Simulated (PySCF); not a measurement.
Species: `CC(C)C(N)=O`. The columns A, B, C and D hold Mulliken, IAO, Hirshfeld and ESP-fitted charges (e) of one PBE0/pcSseg-1 density (PySCF), in a shuffled order. Coordinates in Å (PBE0-D3(BJ)/def2-SVP); the density's dipole moment is (2.00, -2.21, -2.23) D.

```tsv
atom	x	y	z	A	B	C	D
C1	-0.647	-1.321	-0.023	-0.114	-0.445	-0.405	-0.219
C2	-0.063	0.086	-0.178	-0.029	+0.319	-0.145	-0.431
C3	-1.144	1.123	-0.430	-0.119	-0.584	-0.406	-0.204
C4	0.730	0.442	1.078	+0.178	+0.646	+0.441	+0.451
N5	1.980	-0.092	1.134	-0.175	-0.981	-0.511	-0.406
O6	0.273	1.120	1.974	-0.291	-0.547	-0.501	-0.425
H7	-1.321	-1.360	0.847	+0.043	+0.127	+0.145	+0.125
H8	-1.226	-1.602	-0.915	+0.043	+0.116	+0.140	+0.124
H9	0.138	-2.078	0.126	+0.035	+0.097	+0.133	+0.109
H10	0.640	0.077	-1.032	+0.034	-0.020	+0.126	+0.122
H11	-1.724	0.871	-1.331	+0.039	+0.150	+0.133	+0.110
H12	-0.716	2.127	-0.561	+0.040	+0.136	+0.144	+0.121
H13	-1.827	1.171	0.430	+0.039	+0.153	+0.152	+0.130
H14	2.536	0.070	1.964	+0.139	+0.433	+0.283	+0.197
H15	2.370	-0.635	0.379	+0.137	+0.399	+0.274	+0.197
```

Which column most likely holds the ESP-fitted charges?

B. Σ q r misses the density's dipole by 0.02 D (B), 0.39 D (C), 1.12 D (A), 1.82 D (D). Charges fitted to the outside potential are the only set here that is tied to the molecule's multipoles.

And the Hirshfeld charges?

A. The mean sizes are 0.097 e (A), 0.225 e (D), 0.263 e (C), 0.344 e (B), and Hirshfeld charges are commonly the smallest of these schemes.

As computed, A = Hirshfeld, B = ESP-fitted, C = IAO, D = Mulliken. Hydrogens on carbon: Hirshfeld +0.03 to +0.04, ESP-fitted -0.02 to +0.15, IAO +0.13 to +0.15, Mulliken +0.11 to +0.13 e.

The Hirshfeld scheme weights the molecular density at each point by an atom's share of the summed free-atom densities. The ESP scheme is a least-squares fit of atom-centred charges to the potential on four shells outside the van der Waals surface, with the total charge fixed.

The structure is a single PBE0-D3(BJ)/def2-SVP conformer in the gas phase; no vibrational or solvent corrections.

Shape of the structure used: `[CH3:1][CH:2]([CH3:3])[C:4]([NH2:5])=[O:6]`: C1–C2–C4–N5 80°, H–N5–C4–C2 -177°, H–N5–C4–C2 3°.

The PBE0/pcSseg-1 NMR shielding run behind this (15 atoms in its input) took 15 s (wall time) on one thread of Intel Xeon at 2.3 GHz. The host was shared with other jobs.
